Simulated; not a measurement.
Input (CCSD(T)/aug-cc-pV(D+d)Z): A basis named .json is the Basis Set Exchange file of that set.

Input:
```yaml
crystal:
  periodic: [false, false, false]
  atoms:
    - {symbol: C, position_ang: [-1.12170049, -0.06477832, -0.00321981]}
    - {symbol: S, position_ang: [0.70892160, 0.04094030, 0.00203494]}
    - {symbol: H, position_ang: [-1.49834475, -0.72773810, -0.79531264]}
    - {symbol: H, position_ang: [-1.51919535, -0.45321230, 0.94541316]}
    - {symbol: H, position_ang: [-1.59500260, 0.91457557, -0.16334069]}
basis:
  gaussian:
    orbitals: aug-cc-pV_D+d_Z.json
total_charge: -1
magnetization: {spin_polarized: false}
correlation: {method: ccsd_t, electrons: outside_noble_gas}
output: {forces: true}
```

Output:

```
WARN dft: RAYON_NUM_THREADS=1 ignored (pool sized by the plan → 1); use --threads N
Functional definition: HF
integrals: 0.07 GiB planned
800 factors; integrals over basis functions are off by at most 9.1e-4 eV
mean field: 0.18 GiB planned
mean field evaluation 1: about -11894.6300 eV, gradient 1.6e1 eV
mean field evaluation 2: about -11894.6302 eV, gradient 1.6e1 eV
mean field evaluation 4: about -11895.5611 eV, gradient 2.1e0 eV
mean field evaluation 8: about -11895.5820 eV, gradient 1.4e-4 eV
mean field evaluation 16: about -11895.5817 eV, gradient 1.1e-1 eV
mean field -11895.58204684 eV, -437.1545771062 hartree, gradient 1.5e-6 eV, S^2 0.000000; 0 other end points of the search recorded, 0 dependent functions left out
6 core orbitals not correlated
reference -11895.58204684 eV, -437.1545771062 hartree; 7, 7 occupied and 69, 69 virtual orbitals, 800 factors
densities: 0.30 GiB planned
second order -8.47329616 eV of doubles, -0.00000000 eV of singles
coupled cluster: 0.22 GiB planned
cycle   1  -9.01372136 eV  change   -5.4e-1 eV  update   6.8e-2
cycle   2  -9.24965888 eV  change   -2.4e-1 eV  update   2.0e-2
cycle   3  -9.29192921 eV  change   -4.2e-2 eV  update   8.2e-3
cycle   4  -9.29098648 eV  change    9.4e-4 eV  update   2.0e-3
cycle   5  -9.29041585 eV  change    5.7e-4 eV  update   8.5e-4
cycle   6  -9.29035378 eV  change    6.2e-5 eV  update   3.5e-4
cycle   7  -9.29030098 eV  change    5.3e-5 eV  update   1.4e-4
cycle   8  -9.29030784 eV  change   -6.9e-6 eV  update   5.8e-5
cycle   9  -9.29031747 eV  change   -9.6e-6 eV  update   2.5e-5
cycle  10  -9.29030869 eV  change    8.8e-6 eV  update   8.6e-6
cycle  11  -9.29030740 eV  change    1.3e-6 eV  update   3.5e-6
perturbative correction -0.33535632 eV, -0.0123241175 hartree
the calculation of the forces begins
Total energy: -11905.20771056 eV, -437.5083137234 hartree
Atom 0 at    -1.121700    -0.064778    -0.003220 Å, force     0.062790     0.003626     0.000180 eV/Å
Atom 1 at     0.708922     0.040940     0.002035 Å, force     0.280591     0.016204     0.000805 eV/Å
Atom 2 at    -1.498345    -0.727738    -0.795313 Å, force    -0.099158    -0.256232    -0.309315 eV/Å
Atom 3 at    -1.519195    -0.453212     0.945413 Å, force    -0.107304    -0.148981     0.370747 eV/Å
Atom 4 at    -1.595003     0.914576    -0.163341 Å, force    -0.136920     0.385383    -0.062418 eV/Å
Dipole moment:    -0.709150    -0.040953    -0.002036 e Å
```
